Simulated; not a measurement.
# One molecule, several partners

HF beside different partners, each pair relaxed from a docking trial to one local arrangement, named by its closest contact against the van der Waals radii; a more strongly bound one may exist. Pairs that react, share a proton or have a doubtful reference are left out. Counterpoise interaction energies from the frozen fragments; negative means bound. Gas-phase electronic energies, without zero-point energy, by CCSD(T) at an estimated basis limit (MP2 extrapolated from triple and quadruple zeta, plus CCSD(T) − MP2 in triple zeta); the program, def2-TZVPPD and QZVPPD, frozen cores, on PBE0-D4/def2-TZVP structures. Extrapolation: Hartree–Fock as exp(−7.88 √X), correlation as X^−2.97.

```
                 partner  closest contact, atom of HF first (Å)  Hartree–Fock limit (kJ/mol)  interaction energy (kJ/mol)
       CH₂O (SMILES C=O)                             H···O 1.69                        -30.5                            ?
                     CS₂                             H···S 2.39                         -0.1                         -8.3
SiH₃Cl (SMILES [SiH3]Cl)                            H···Cl 2.25                         -5.2                        -14.3
                     Cl₂                            H···Cl 2.32                         -0.5                         -7.4
                     HCl                             F···H 2.00                         -6.5                        -11.1
  SiH₃F (SMILES [SiH3]F)                             H···F 1.79                        -16.2                        -19.7
```

Task: What is the interaction energy with CH₂O (SMILES C=O)? (Judge from chemistry; the value comes from the calculation.)

Result: The calculation gives: -35.3 kJ/mol. It counts from the two fragments frozen as in the pair.

The T1 diagnostic stays at or below 0.020.

For scale, one of the runs: CCSD(T)/def2-TZVPPD, 207 basis functions, launched by `dft run in.yaml --threads 2 --pin off --events-out ev --progress --plain --max-ram 5222MiB`. Hardware: 2 CPU threads of an Arm Neoverse V1, shared host. Wall time 60 s; peak host memory 2.6 GiB.
